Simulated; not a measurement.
**CH₂B (doublet): trial inputs and their diagnosis at scale of all distances = 2.401**

2 inputs are run for CH₂B (doublet) as typed; the log has to tell whether the result can be used and what must change.

Program: an electronic-structure code, Gaussian basis. Level of theory: the settings change from run to run. These are calculated values, not measurements.

18 further runs of the same task are left out: 1 for a known fault of the program, 1 for a mislabelled method, 13 that didn't finish, 3 set aside as unsound or not needed.

## (1) What is computed

The geometry derives from a PBE0/def2-TZVP stationary point (not a proven minimum). All distances are scaled together.

4 atoms, charge 0, spin multiplicity 2.

Atoms are counted from 1 here; the program's logs count them from 0.

No contacts short enough for the rule that draws bonds.

## (2) Try 1

in.yaml

```yaml
crystal:
  periodic: [false, false, false]
  atoms:
    - {symbol: B, position_ang: [0.000000, 0.000000, 1.984429]}
    - {symbol: C, position_ang: [0.000000, 0.000000, -1.333381]}
    - {symbol: H, position_ang: [0.000000, -2.221304, -2.697989]}
    - {symbol: H, position_ang: [0.000000, 2.221304, -2.697989]}
basis:
  gaussian: {orbitals: cc-pVDZ}
magnetization: {spin_polarized: false, initial_magnetization: 1}
correlation: {method: afqmc, electrons: valence}
scf: {lower_state_search: full}
output: {forces: true}
```

Run with:

```
$ dft run in.yaml --threads 1 --pin off --events-out ev --progress --plain --max-ram 2393MiB
```

What it wrote:

```text
Error: YAML parse error: error: line 11 column 23: unknown variant `afqmc`, expected one of mp2, rpa, ccsd, ccsd_t, bccd, bccd_t, ccsdt, ccsdt_q, ccsdt_q_b, ccsdtq, fci, sc_nevpt2, fic_nevpt4_sd, fic_mrcisd_q, fic_mrcisd_q_relaxed
  --> <input>:11:23
   |
 9 |   gaussian: {orbitals: cc-pVDZ}
10 | magnetization: {spin_polarized: false, initial_magnetization: 1}
11 | correlation: {method: afqmc, electrons: valence}
   |                       ^ unknown variant `afqmc`, expected one of mp2, rpa, ccsd, ccsd_t, bccd, bccd_t, ccsdt, ccsdt_q, ccsdt_q_b, ccsdtq, fci, sc_nevpt2, fic_nevpt4_sd, fic_mrcisd_q, fic_mrcisd_q_relaxed
12 | scf: {lower_state_search: full}
13 | output: {forces: true}
   |
```

Run time: 0.03 s. Hardware: 1 thread of Arm Neoverse V1, shared host.

What is wrong: The run was refused. The method's name isn't one that the program knows. Cure: name one from the list in the message.

## (3) Try 2

in.yaml

```yaml
crystal:
  periodic: [false, false, false]
  atoms:
    - {symbol: B, position_ang: [0.000000, 0.000000, 1.984429]}
    - {symbol: C, position_ang: [0.000000, 0.000000, -1.333381]}
    - {symbol: H, position_ang: [0.000000, -2.221304, -2.697989]}
    - {symbol: H, position_ang: [0.000000, 2.221304, -2.697989]}
basis:
  gaussian: {orbitals: cc-pVDZ}
magnetization: {spin_polarized: false, initial_magnetization: 1}
hamiltonian: {xc: r2scan}
correlation: {method: sc_nevpt2, electrons: valence, active_space: {window: {electrons: 3, orbitals: 3}}}
scf: {lower_state_search: off}
```

The command is unchanged.

What it wrote:

```text
Error: invalid value for `correlation.active_space`: it starts from restricted Hartree–Fock orbitals; set hamiltonian.xc: hf without magnetization.spin_polarized
```

Wall time 0.03 s (1 thread of Arm Neoverse V1, shared host).

**Diagnosis.** The run was refused. An active space is asked on a functional's orbitals. Cure: start from Hartree-Fock.

## (4) Summary

| try | level | ended | cause | time |
| --- | --- | --- | --- | --- |
| 1 | 'afqmc'/cc-pVDZ | refused | the method's name isn't one that the program knows | 0.03 s |
| 2 | NEVPT2(3,3)/cc-pVDZ | refused | an active space is asked on a functional's orbitals | 0.03 s |

2 refused.
